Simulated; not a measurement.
The input, for the program:

```yaml
crystal:
  periodic: [false, false, false]
  atoms:
    - {symbol: Ga, position_ang: [0.000000, 0.000000, 0.000000]}
    - {symbol: H, position_ang: [0.000000, 0.000000, 1.454000]}
basis:
  gaussian: {orbitals: 6-31G}
total_charge: -1
magnetization: {spin_polarized: false, initial_magnetization: 3}
correlation: {active_space: {window: {electrons: 5, orbitals: 17}, states: [{multiplicity: 4, weights: [1, 1]}, {multiplicity: 6, weights: [1]}], fixed_orbitals: true}}
```

```sh
$ dft run in.yaml --threads 1 --pin off --events-out ev --progress --plain --max-ram 2393MiB
```

The program prints:

```
464 factors; integrals over basis functions are off by at most 1.7e-7 eV
mean field evaluation 1: about -52337.0234 eV, gradient 1.4e1 eV
mean field evaluation 2: about -52337.0454 eV, gradient 1.3e1 eV
mean field evaluation 4: about -52338.7400 eV, gradient 1.9e0 eV
mean field evaluation 8: about -52338.8193 eV, gradient 1.5e-1 eV
mean field evaluation 16: about -52338.8197 eV, gradient 1.3e-6 eV
mean field -52338.81967132 eV, -1923.4161463949 hartree, gradient 1.3e-6 eV, S^2 3.750000; 0 other end points of the search recorded, 0 dependent functions left out
reference -52338.81967132 eV, -1923.4161463949 hartree; 18, 15 occupied and 13, 16 virtual orbitals, 464 factors
state -52339.64774039 eV, -1923.4465773719 hartree
state -52336.18488992 eV, -1923.3193199643 hartree
state -52331.07549733 eV, -1923.1315532501 hartree
Total energy: -52335.63604255 eV, -1923.2991501954 hartree
```

Natural occupations, averaged over the states: 1.6326 0.9955 0.9924 0.6682 0.6591 0.0244 0.0097 0.0084 0.0066 0.0025 0.0003 0.0001 0.0001 0.0001 0.0001 0.0001 0.0000.

Ran on 1 thread of Arm Neoverse V1, shared host: 1.6 s wall, 0.15 GiB peak host memory.
